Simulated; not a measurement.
Basis-set extrapolation for C$_{4}$H$_{7}$N, SMILES `CC1=C(N)C1` (PBE0-D4/def2-TZVP geometry, frozen core, the Gaussian-basis code of the program). Multiplicity 1, RHF reference.

|  | def2-TZVPP | def2-QZVPP |
| --- | --- | --- |
| HF | -209.986508 | -209.996068 |
| MP2 correlation | -0.868428 | -0.924783 |
| CCSD(T) correlation | -0.941263 | not run |

Energies in hartree. Use E(X) = E(∞) + A·exp(−7.88·√X) for Hartree–Fock and E(X) = E(∞) + B·X^(−2.97) for correlation, with X = 3 and 4, and add CCSD(T) minus MP2 of the smaller set to the MP2 limit.

**Question.** What is the CCSD(T) energy at the basis-set limit?

**Answer.** HF limit: -209.996068 + (-0.009560) × 0.13774 = -209.99738. MP2 limit: -0.924783 + (-0.056355) × 0.74074 = -0.96653. Higher-order term: -0.941263 − (-0.868428) = -0.07283. Total: -211.03674 hartree, 68.4 kcal/mol below CCSD(T)/def2-TZVPP.

Wall-clock times of runs on this molecule (12 atoms): PBE0-D4/def2-TZVPP single point, 2.6 s; CCSD(T)/def2-TZVPP single point, 2.6 min. They ran on 4 threads of Arm Neoverse V1. The hosts were shared, and the program was a development build.
